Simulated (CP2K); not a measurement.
# C3H4O3 (SMILES CC(=O)OC=O) at GFN2-xTB

What is the vertical ionisation energy of C3H4O3 at GFN2-xTB? The job is set up through an ASE script.

The calculation is run with CP2K 2026.2.

5 further runs of the same task are left out: 4 that didn't finish, 1 set aside as unsound or not needed.

**1. The system as given**

The species is C3H4O3 (10 atoms), meant as a singlet with charge 0. As SMILES, `CC(=O)OC=O`. The shape is that of a GFN2-xTB optimisation. This is one conformer, not always the lowest.

Bond lengths: C1–C2 1.497 Å, C2–O3 1.187 Å, C2–O4 1.393 Å, O4–C5 1.351 Å, C5–O6 1.183 Å, C1–H7 1.089 Å, C1–H8 1.087 Å, C1–H9 1.086 Å, C5–H10 1.105 Å. Some angles: C1–C2–O3 127.4°, C1–C2–O4 108.8°, O3–C2–O4 123.9°, C2–O4–C5 123.1°, O4–C5–O6 128.1°, C2–C1–H7 108.9°, C2–C1–H8 109.8°, C2–C1–H9 109.7°, O4–C5–H10 106.7°, O6–C5–H10 125.2°.

**2. Energy and forces at GFN2-xTB**

Contents of calc.py:

```python
import numpy as np
from ase import Atoms
from ase.calculators.cp2k import CP2K

atoms = Atoms(['C', 'C', 'O', 'O', 'C', 'O', 'H', 'H', 'H', 'H'],
              positions=[(-0.310380, -1.432260, 0.718970),
                         (-0.203140, 0.050850, 0.544620),
                         (-0.371520, 0.886990, 1.369880),
                         (0.114240, 0.324080, -0.784370),
                         (0.480020, 1.549450, -1.218790),
                         (0.706460, 2.515930, -0.574500),
                         (0.682380, -1.871130, 0.631600),
                         (-0.934120, -1.852120, -0.066520),
                         (-0.724120, -1.656940, 1.697920),
                         (0.560190, 1.485150, -2.318800)])
atoms.set_cell([11.6, 14.4, 14.0])
atoms.center()
inp = """
&FORCE_EVAL
   METHOD Quickstep
   &DFT
      &QS
         METHOD XTB
         EPS_DEFAULT 1.0E-10
         &XTB
            GFN_TYPE TBLITE
            &TBLITE
               METHOD GFN2
            &END TBLITE
            CHECK_ATOMIC_CHARGES F
         &END XTB
      &END QS
      &POISSON
         PERIODIC NONE
         POISSON_SOLVER ANALYTIC
      &END POISSON
      &SCF
         SCF_GUESS ATOMIC
         EPS_SCF 1.0E-07
         MAX_SCF 150
         ADDED_MOS 4
         &DIAGONALIZATION
            ALGORITHM STANDARD
         &END DIAGONALIZATION
         &MIXING
            METHOD DIRECT_P_MIXING
            ALPHA 0.4
         &END MIXING
         &SMEAR ON
            METHOD FERMI_DIRAC
            ELECTRONIC_TEMPERATURE [K] 300
         &END SMEAR
      &END SCF
      &PRINT
         &MOMENTS
            PERIODIC F
            REFERENCE COM
            MAX_MOMENT 1
         &END MOMENTS
         &MO ON
            ENERGIES T
            OCCUPATION_NUMBERS T
            NDIGITS 6
            &EACH
               QS_SCF 0
            &END EACH
            ADD_LAST NUMERIC
         &END MO
         &HIRSHFELD OFF
         &END HIRSHFELD
      &END PRINT
   &END DFT
   &SUBSYS
   &END SUBSYS
&END FORCE_EVAL
"""
calc = CP2K(command="cp2k.psmp -s", label="calc", inp=inp, basis_set=None, basis_set_file=None, potential_file=None, pseudo_potential=None, xc=None, cutoff=None, max_scf=None, charge=None, uks=False,
            force_eval_method=None, print_level="LOW", poisson_solver=None, stress_tensor=False)
atoms.calc = calc
print("E / eV:", round(atoms.get_potential_energy(), 6))
forces = atoms.get_forces()
print(np.array2string(forces, precision=5, suppress_small=True))
print("largest force / (eV/A): %.4f" % np.linalg.norm(forces, axis=1).max())
```

Command:

```bash
OMP_NUM_THREADS=1 python calc.py
```

The program printed:

```text
E / eV: -561.979919
[[-0.00449 -0.01483  0.00629]
 [ 0.00415  0.01057 -0.00864]
 [ 0.00099 -0.00639 -0.00578]
 [-0.00305 -0.01166  0.0139 ]
 [ 0.00134  0.00857 -0.00556]
 [-0.00182  0.00219  0.00424]
 [-0.01848  0.00524  0.00128]
 [ 0.0098   0.00573  0.01514]
 [ 0.01107  0.0038  -0.0223 ]
 [ 0.00049 -0.00322  0.00144]]
largest force / (eV/A): 0.0252
```

calc.out:

```text
CP2K| version string:                                       CP2K version 2026.2
 CP2K| Input file name                                                  calc.inp

[... 16 lines left out ...]
 *** WARNING in qs_kind_types.F:2330 :: Information provided in the input ***
[... 65 lines left out ...]
  Step     Update method      Time    Convergence         Total energy    Change
[... 21 lines left out ...]
  Repulsive potential energy:                                   0.19186823130485
[... 2 lines left out ...]
  Non-self consistent dispersion energy:                        0.00000193311419
[... 4 lines left out ...]
  Total energy:                                               -20.65238292326035
[... 3 lines left out ...]
 TB_DIPOLE| Ref. Point [Bohr]      11.31211185      14.23544003      13.82884933
[... 2 lines left out ...]
 TB_DIPOLE| Derivative [a.u.]       0.00000000       0.00000000       0.00000000
[... 39 lines left out ...]
 -------------------------------------------------------------------------------
```

Run time: 1.4 s. Hardware: 1 thread of Arm Neoverse N1, shared host; peak memory 0.14 GiB.

**3. The doublet cation at the same level**

Contents of cp2k_ase.py:

```python
import numpy as np
from ase import Atoms
from ase.calculators.cp2k import CP2K

atoms = Atoms(['C', 'C', 'O', 'O', 'C', 'O', 'H', 'H', 'H', 'H'],
              positions=[(-0.310380, -1.432260, 0.718970),
                         (-0.203140, 0.050850, 0.544620),
                         (-0.371520, 0.886990, 1.369880),
                         (0.114240, 0.324080, -0.784370),
                         (0.480020, 1.549450, -1.218790),
                         (0.706460, 2.515930, -0.574500),
                         (0.682380, -1.871130, 0.631600),
                         (-0.934120, -1.852120, -0.066520),
                         (-0.724120, -1.656940, 1.697920),
                         (0.560190, 1.485150, -2.318800)])
atoms.set_cell([11.6, 14.4, 14.0])
atoms.center()
cp2k_input = """
&FORCE_EVAL
 METHOD Quickstep
 &DFT
  CHARGE 1
  MULTIPLICITY 2
  UKS T
  # Quickstep
  &QS
   METHOD XTB
   EPS_DEFAULT 1.0E-10
   &XTB
    GFN_TYPE TBLITE
    &TBLITE
     METHOD GFN2
    &END TBLITE
    CHECK_ATOMIC_CHARGES F
   &END XTB
  &END QS
  &POISSON
   PERIODIC NONE
   POISSON_SOLVER ANALYTIC
  &END POISSON
  # SCF settings
  &SCF
   SCF_GUESS ATOMIC
   EPS_SCF 1.0E-07
   MAX_SCF 150
   ADDED_MOS 4
   &DIAGONALIZATION
    ALGORITHM STANDARD
   &END DIAGONALIZATION
   &MIXING
    METHOD DIRECT_P_MIXING
    ALPHA 0.4
   &END MIXING
   &SMEAR ON
    METHOD FERMI_DIRAC
    ELECTRONIC_TEMPERATURE [K] 300
   &END SMEAR
  &END SCF
  # extra output
  &PRINT
   &MOMENTS
    PERIODIC F
    REFERENCE COM
    MAX_MOMENT 1
   &END MOMENTS
   &MO ON
    ENERGIES T
    OCCUPATION_NUMBERS T
    NDIGITS 6
    &EACH
     QS_SCF 0
    &END EACH
    ADD_LAST NUMERIC
   &END MO
   &HIRSHFELD OFF
   &END HIRSHFELD
  &END PRINT
 &END DFT
 &SUBSYS
 &END SUBSYS
&END FORCE_EVAL
"""
cp2k = CP2K(command="cp2k.psmp -s", label="job", inp=cp2k_input, basis_set=None, basis_set_file=None, potential_file=None, pseudo_potential=None, xc=None, cutoff=None, max_scf=None, charge=None, uks=False,
            force_eval_method=None, print_level="LOW", poisson_solver=None, stress_tensor=False)
atoms.calc = cp2k
e = atoms.get_potential_energy()
f = atoms.get_forces()
print(f"energy = {e:.6f} eV")
print("forces (eV/angstrom):")
for s, v in zip(atoms.get_chemical_symbols(), f):
    print(f"{s:2s} {v[0]:10.5f} {v[1]:10.5f} {v[2]:10.5f}")
```

Command:

```bash
OMP_NUM_THREADS=1 python cp2k_ase.py
```

The program printed:

```text
energy = -546.971789 eV
forces (eV/angstrom):
C    -0.07816    0.05473   -0.02295
C    -0.04297    0.57416    0.17092
O     0.25919   -0.26593   -0.54984
O     0.09291    0.21297   -0.23903
C    -0.05181    0.07502    1.50659
O    -0.27383   -0.60416   -0.39658
H     0.16066   -0.01141   -0.05949
H    -0.04979   -0.03219   -0.14608
H    -0.05258    0.06691    0.14512
H     0.03637   -0.07010   -0.40867
```

job.out:

```text
CP2K| version string:                                       CP2K version 2026.2
 CP2K| Input file name                                                   job.inp

[... 16 lines left out ...]
 *** WARNING in qs_kind_types.F:2330 :: Information provided in the input ***
[... 73 lines left out ...]
  Step     Update method      Time    Convergence         Total energy    Change
[... 25 lines left out ...]
  Repulsive potential energy:                                   0.19186823130485
[... 2 lines left out ...]
  Non-self consistent dispersion energy:                        0.00000193311419
[... 4 lines left out ...]
  Total energy:                                               -20.10084425124514
[... 3 lines left out ...]
 TB_DIPOLE| Ref. Point [Bohr]      11.31211185      14.23544003      13.82884933
[... 2 lines left out ...]
 TB_DIPOLE| Derivative [a.u.]       0.00000000       0.00000000       0.00000000
[... 49 lines left out ...]
 -------------------------------------------------------------------------------
```

Run time: 1.5 s. Hardware: 1 thread of Arm Neoverse N1, shared host; peak memory 0.14 GiB.

**4. Results**

At GFN2-xTB:

```
                                                 quantity         value
                             singlet C3H4O3: total energy  -20.65238 Eh
singlet C3H4O3: dipole moment (from atomic charges alone)        3.99 D
                              singlet C3H4O3: HOMO energy     -11.84 eV
                              singlet C3H4O3: LUMO energy      -7.93 eV
                            singlet C3H4O3: HOMO–LUMO gap       3.91 eV
                             doublet cation: total energy  -20.10084 Eh
       doublet cation: HOMO energy (highest over α and β)     -18.52 eV
        doublet cation: LUMO energy (lowest over α and β)     -18.15 eV
       vertical ionisation energy (to the doublet cation)     15.008 eV
```

What this shows: Removing an electron at fixed nuclei costs 15.01 eV (346 kcal/mol). No empirical shift is applied, and without it xTB methods put this difference several eV too high. The dipole (singlet C3H4O3) comes from point charges on the atoms alone, without atomic dipoles, so it is partial.
